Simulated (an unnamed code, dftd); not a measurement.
Species: N$_{2}$, charge 0, singlet. N2 (molecular nitrogen, SMILES N#N).
B3LYP-D3(BJ)/def2-TZVP minimum from the unnamed code:
```
N
N 1 1.0909
```

Property: enthalpy of formation at 298 K (by atomisation, with harmonic B3LYP-D3(BJ) thermal terms and the atoms' measured values of the G2/97 table; no spin-orbit terms), in kcal/mol. Open shells are spin-unrestricted; no spin-orbit coupling. Correlated methods leave the cores frozen. Rows without X2C or -DK are non-relativistic. AFQMC/CISD: phaseless, guided by CISD from CCSD amplitudes; bars are statistical, one sigma. Outlying blocks are dropped, and bars are widened where a walk drifts. Over all cases where full CI ran beside it in this data, AFQMC minus full CI had a median of +0.1 mEh and passed +0.4 mEh in a tenth of the cases. CBS(X,Y): correlation extrapolated as X^-3, Hartree-Fock from the larger set (Q,5: extrapolated as (X+1)exp(-9√X)). A bracket is a step between two methods taken in the basis named. Functionals run without relativity, which enters their misses. Double hybrids freeze cores in their MP2 part. '+ core + X2C': CCSD(T) terms for core correlation (cc-pwCVTZ) and scalar relativity (cc-pVTZ-DK).

Measured: 0.0 kcal/mol, 0.0 kJ/mol (Active Thermochemical Tables 1.112 (ions: stationary electron), as tabulated in the package chemicals).

Q: Rank these levels by their absolute error against that value, smallest first: CCSDT(Q)/cc-pVDZ (unnamed code); CCSD(T)/CBS(cc-pVTZ,cc-pVQZ) + core + X2C (unnamed code); r2SCANh/def2-TZVPD (unnamed code); B2GP-PLYP-D3(BJ)/def2-TZVPD (unnamed code + dftd3); MP2/cc-pVDZ (unnamed code).

A: CCSD(T)/CBS(cc-pVTZ,cc-pVQZ) + core + X2C (1.2 kcal/mol, error 1.2), B2GP-PLYP-D3(BJ)/def2-TZVPD (2.9 kcal/mol, error 2.9), r2SCANh/def2-TZVPD (14.0 kcal/mol, error 14.0), MP2/cc-pVDZ (18.1 kcal/mol, error 18.1), CCSDT(Q)/cc-pVDZ (28.6 kcal/mol, error 28.6)…
